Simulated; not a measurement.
Input file:

```yaml
crystal:
  periodic: [false, false, false]
  atoms:
    - {symbol: W, position_ang: [0.000000, 0.000000, 0.000000]}
    - {symbol: F, position_ang: [0.000000, 0.000000, 1.786200]}
basis:
  gaussian: {orbitals: def2-TZVPP}
total_charge: 1
magnetization: {spin_polarized: true, initial_magnetization: 6}
correlation: {method: ccsd_t, electrons: outside_noble_gas}
```

```sh
$ dft run in.yaml --threads 2 --pin off --events-out ev --progress --plain --max-ram 24576MiB --backend cuda --devices 0, --max-vram 18GiB
```

The program prints:

```
581 factors; integrals over basis functions are off by at most 8.1e-4 eV
mean field evaluation 1: about -4500.0941 eV, gradient 2.0e1 eV
mean field evaluation 2: about -4500.1109 eV, gradient 2.0e1 eV
mean field evaluation 4: about -4501.7763 eV, gradient 3.0e0 eV
mean field evaluation 8: about -4501.8714 eV, gradient 1.6e-1 eV
mean field evaluation 16: about -4501.5262 eV, gradient 6.6e0 eV
mean field evaluation 32: about -4501.1174 eV, gradient 1.1e-2 eV
mean field evaluation 64: about -4501.8643 eV, gradient 1.4e0 eV
mean field evaluation 96: about -4501.1070 eV, gradient 1.1e0 eV
mean field evaluation 128: about -4499.6815 eV, gradient 1.5e-1 eV
mean field evaluation 160: about -4499.3656 eV, gradient 1.2e-1 eV
mean field evaluation 192: about -4499.6818 eV, gradient 9.9e-2 eV
mean field evaluation 224: about -4499.3638 eV, gradient 8.6e-2 eV
mean field evaluation 256: about -4498.6518 eV, gradient 3.9e0 eV
mean field evaluation 288: about -4498.8368 eV, gradient 9.9e-2 eV
mean field evaluation 320: about -4501.8700 eV, gradient 3.4e-1 eV
mean field evaluation 352: about -4499.9031 eV, gradient 8.2e-2 eV
mean field evaluation 384: about -4499.6820 eV, gradient 1.0e-3 eV
mean field evaluation 416: about -4499.3657 eV, gradient 3.7e-1 eV
mean field evaluation 448: about -4499.3663 eV, gradient 1.6e-2 eV
mean field evaluation 480: about -4501.1175 eV, gradient 3.8e-6 eV
mean field -4501.87290736 eV, -165.4407778664 hartree, gradient 2.6e-6 eV, S^2 12.008938; 15 other end points of the search recorded, 0 dependent functions left out
determinant -4501.87290736 eV, -165.4407778664 hartree, with singles and doubles -4509.48632493 eV, -165.7205658017 hartree
determinant -4501.11748210 eV, -165.4130165001 hartree, with singles and doubles -4508.71359803 eV, -165.6921686116 hartree
determinant -4499.90326673 eV, -165.3683949084 hartree, with singles and doubles -4507.35921807 eV, -165.6423960661 hartree
determinant -4499.68196107 eV, -165.3602620754 hartree, with singles and doubles -4507.13074824 eV, -165.6339999548 hartree
determinant -4499.36630425 eV, -165.3486619011 hartree, with singles and doubles -4506.80268808 eV, -165.6219439663 hartree
determinant -4499.36149764 eV, -165.3484852614 hartree, with singles and doubles -4506.79649749 eV, -165.6217164665 hartree
determinant -4498.83513491 eV, -165.3291417880 hartree, with singles and doubles -4506.37910227 eV, -165.6063774750 hartree
determinant -4498.82217591 eV, -165.3286655536 hartree, with singles and doubles -4506.25103147 eV, -165.6016709600 hartree
5 core orbitals not correlated: weight in the atoms' cores, before any rotation towards them, 0.824 or more for the frozen orbitals, at most 0.168 for the correlated occupied ones
reference -4501.87290736 eV, -165.4407778664 hartree; 9, 3 occupied and 73, 79 virtual orbitals, 581 factors
second order -7.11082579 eV of doubles, -0.00000000 eV of singles
cycle   1  -7.60789678 eV  change   -9.7e-1 eV  update   1.5e-2
cycle   2  -7.62736854 eV  change   -1.9e-2 eV  update   4.3e-3
cycle   3  -7.62910013 eV  change   -1.7e-3 eV  update   1.8e-3
cycle   4  -7.62984688 eV  change   -7.5e-4 eV  update   7.2e-4
cycle   5  -7.63006729 eV  change   -2.2e-4 eV  update   3.4e-4
cycle   6  -7.63019544 eV  change   -1.3e-4 eV  update   1.9e-4
cycle   7  -7.63022125 eV  change   -2.6e-5 eV  update   9.8e-5
cycle   8  -7.63022631 eV  change   -5.1e-6 eV  update   4.8e-5
cycle   9  -7.63023690 eV  change   -1.1e-5 eV  update   2.4e-5
cycle  10  -7.63023796 eV  change   -1.1e-6 eV  update   1.3e-5
perturbative correction -0.15863775 eV, -0.0058298299 hartree
Total energy: -4509.66178307 eV, -165.7270137693 hartree
```

Ran on 2 threads of AMD EPYC 7R13 with a shared H100 80 GB, shared host: 14 s wall, 0.79 GiB peak host memory.
